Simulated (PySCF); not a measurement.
Isomers of C5H7F, mass 86.053 u with the commonest isotopes. Method used: PBE0-D3(BJ)/def2-SVP geometry optimisation, gas phase in PySCF. One conformer each, none proved a minimum here; rigid rotors.

Question: Order these by radius of gyration √(Σ m r²/M), largest first.
A. `[CH3:1]/[CH:2]=[CH:3]/[CH:4]=[CH:5]/[F:6]` with C2–C3–C4–C5 180°
B. `[CH3:1][C:2]1=[CH:3][C@@H:4]1[CH2:5][F:6]` with C3–C4–C5–F6 -139°
C. HC≡CCF(CH3)2 (`C#CC(C)(C)F`)
D. `[CH2:1]=[CH:2][C:3](=[CH2:4])[CH2:5][F:6]` with C1–C2–C3–C4 179°, C2–C3–C5–F6 -179°
E. `[F:1]/[CH:2]=[CH:3]/[CH:4]1[CH2:5][CH2:6]1` with C2–C3–C4–C5 41°

Answer: A (2.269 Å), E (1.894 Å), D (1.806 Å), B (1.781 Å), C (1.661 Å).

Question: Order these by rotational constant A, largest first.
A. `[CH2:1]=[CH:2][C:3](=[CH2:4])[CH2:5][F:6]` with C1–C2–C3–C4 179°, C2–C3–C5–F6 -179°
B. `[CH3:1][C:2]1=[CH:3][C@@H:4]1[CH2:5][F:6]` with C3–C4–C5–F6 -139°
C. `[F:1]/[CH:2]=[CH:3]/[CH:4]1[CH2:5][CH2:6]1` with C2–C3–C4–C5 41°
D. HC≡CCF(CH3)2, `C#CC(C)(C)F`
E. `[CH3:1]/[CH:2]=[CH:3]/[CH:4]=[CH:5]/[F:6]` with C2–C3–C4–C5 180°

Answer: E (26956 MHz), C (10621 MHz), A (6392 MHz), B (5921 MHz), D (4849 MHz).

Question: Order these by rotational constant B, largest first.
A. `[CH2:1]=[CH:2][C:3](=[CH2:4])[CH2:5][F:6]` with C1–C2–C3–C4 179°, C2–C3–C5–F6 -179°
B. `[CH3:1]/[CH:2]=[CH:3]/[CH:4]=[CH:5]/[F:6]` with C2–C3–C4–C5 180°
C. `[CH3:1][C:2]1=[CH:3][C@@H:4]1[CH2:5][F:6]` with C3–C4–C5–F6 -139°
D. `[F:1]/[CH:2]=[CH:3]/[CH:4]1[CH2:5][CH2:6]1` with C2–C3–C4–C5 41°
E. HC≡CCF(CH3)2, `C#CC(C)(C)F`

Answer: E (2765 MHz), C (2555 MHz), A (2488 MHz), D (1800 MHz), B (1187 MHz).

```
        SMILES  point group  Ia (u·Å²)  Ib (u·Å²)  Ic (u·Å²)      κ  μa (D)  μb (D)  μc (D)
    C=CC(=C)CF           Cs      79.07     203.12     278.98  -0.70    1.48    0.22    0.00
CC1=C[C@@H]1CF           C1      85.36     197.80     262.68  -0.68    1.69    0.78    0.41
   C/C=C/C=C/F      near Cs      18.75     425.72     441.32  -1.00    1.52    0.55    0.01
   F/C=C/C1CC1      near Cs      47.58     280.77     288.76  -0.99    1.72    0.09    0.03
   C#CC(C)(C)F           Cs     104.23     182.79     187.55  -0.93    0.21    0.00    1.82
```

Cost: 5 timed runs behind this (PBE0-D3(BJ)/def2-SVP geometry optimisation; inputs of 13 atoms) took 21 to 52 s of wall time each (median 42 s), on one thread of various Arm Neoverse and Intel Xeon processors (where recorded). Some hosts were shared with other jobs, which can slow a run.
